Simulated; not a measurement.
The C1–Si2 bond of CH6Si (SMILES C[SiH3]) is stretched (multiplicity 1, the rest rigid).
Geometry at rest (charge 0, multiplicity 1):
```xyz
8

C     -1.2365    -0.1163     0.0188
Si     0.6312     0.0594    -0.0096
H     -1.6836     0.5956     0.7151
H     -1.5280    -1.1213     0.3295
H     -1.6596     0.0675    -0.9705
H      1.0209     1.4268    -0.4324
H      1.2327    -0.9104    -0.9573
H      1.2000    -0.1916     1.3372
```

Frozen-core correlation.

The values were computed with Gaussian orbitals.

FIC-MRCISD+Q on CASSCF(2,2)/cc-pV(T+d)Z, total energies (hartree):

```tsv
R (Å)	CASSCF	MRCISD	weight c² of the reference
1.876	-330.338229	-330.651863	0.89504
3.283	-330.224010	-330.522545	0.89324
6.004	-330.201648	-330.496377	0.89435
```

### Question
Add the Davidson correction (E_MRCISD − E_CASSCF)(1 − c²)/c² and give the energies above the first point at the three levels.

### Answer

Corrections (hartree): -0.036780, -0.035681, -0.034815. Above the first point (kcal/mol):
- R = 3.283 Å: CASSCF 71.7, MRCISD 81.1, with the correction 81.8
- R = 6.004 Å: CASSCF 85.7, MRCISD 97.6, with the correction 98.8
